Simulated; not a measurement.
# CH₃+ (triplet): trial inputs and their diagnosis at distance C1–H3 = 1.199 Å

2 inputs are run for CH₃+ (triplet) as typed; the log has to tell whether the result can be used and what must change.

Program: an electronic-structure code, Gaussian basis. Level of theory: the settings change from run to run. These are calculated values, not measurements.

14 further runs of the same task are left out: 11 that didn't finish, 3 set aside as unsound or not needed.

### 1 The geometry

The geometry derives from a PBE0/def2-TZVP stationary point (not a proven minimum). One bond is set to the value named and the two fragments are kept rigid.

4 atoms, charge 1, spin multiplicity 3.

Atoms are counted from 1 here; the program's logs count them from 0.

Bond lengths: C1–H2 1.170 Å, C1–H3 1.199 Å, C1–H4 1.170 Å. Angles: H2–C1–H3 144.3°, H2–C1–H4 71.5°, H3–C1–H4 144.3°.

### 2 Input 1

in.yaml reads:

```yaml
crystal:
  periodic: [false, false, false]
  atoms:
    - {symbol: C, position_ang: [0.000000, 0.000000, 0.047001]}
    - {symbol: H, position_ang: [0.000000, 0.683459, -0.903034]}
    - {symbol: H, position_ang: [0.000000, 0.000000, 1.246001]}
    - {symbol: H, position_ang: [0.000000, -0.683459, -0.903034]}
basis:
  gaussian: {orbitals: "6-31++G**"}
total_charge: 1
magnetization: {spin_polarized: false, initial_magnetization: 3}
correlation: {method: bccd, electrons: valence, diis_vectors: 12}
output: {forces: true}
```

Run with:

```
$ dft run in.yaml --threads 1 --pin off --events-out ev --progress --plain --max-ram 2393MiB
```

The log of the run:

```text
Error: a molecule whose nuclei and cores have a total charge of 9 cannot have a net charge of 1 together with 3 unpaired electrons
```

Wall time 0.03 s (1 thread of Intel Xeon Platinum 8488C, shared host).

**Diagnosis.** The run was refused. The number of unpaired electrons doesn't fit the electron count. Fix: make charge and initial_magnetization agree.

### 3 Input 2

in.yaml reads:

```yaml
crystal:
  periodic: [false, false, false]
  atoms:
    - {symbol: C, position_ang: [0.000000, 0.000000, 0.047001]}
    - {symbol: H, position_ang: [0.000000, 0.683459, -0.903034]}
    - {symbol: H, position_ang: [0.000000, 0.000000, 1.246001]}
    - {symbol: H, position_ang: [0.000000, -0.683459, -0.903034]}
basis:
  gaussian: {orbitals: 6-31G}
total_charge: 1
magnetization: {spin_polarized: false, initial_magnetization: 2}
correlation: {active_space: {ras: {orbitals: [3, 2, 10], electrons: 8, max_holes: 3, max_particles: 3}, fixed_orbitals: true}}
scf: {lower_state_search: full}
frozen_core: true
output: {forces: true}
```

The command is unchanged.

The log of the run:

```text
Error: YAML parse error: error: line 14 column 1: unknown field `frozen_core`, expected one of crystal, accuracy, basis, kpoints, hamiltonian, magnetization, projection, total_charge, correlation, batch, efield, external_charges, scf, relax, neb, saddle, md, ramp, phonons, dielectric, real_time, elastic, magnetic_configurations, gw, evaluate, workflow, output, checkpoint, execution
  --> <input>:14:1
   |
12 | correlation: {active_space: {ras: {orbitals: [3, 2, 10], electron…
13 | scf: {lower_state_search: full}
14 | frozen_core: true
   | ^ unknown field `frozen_core`, expected one of crystal, accuracy, basis, kpoints, hamiltonian, magnetization, projection, total_charge, correlation, batch, efield, external_charges, scf, relax, neb, saddle, md, ramp, phonons, dielectric, real_time, elastic, magnetic_configurations, gw, evaluate, workflow, output, checkpoint, execution
15 | output: {forces: true}
   |
```

Run time: 0.03 s. Hardware: 1 thread of Intel Xeon Platinum 8488C, shared host.

**Diagnosis.** The run was refused. The input holds a key that the program doesn't read here. Cure: remove it or spell it as the reference does.

### 4 How the runs ended

```
input                   level    ended                                                            cause    time
    1  BCCD on ROHF/6-31++G**  refused  the number of unpaired electrons doesn't fit the electron count  0.03 s
    2             CISDT/6-31G  refused         the input holds a key that the program doesn't read here  0.03 s
```

2 refused.
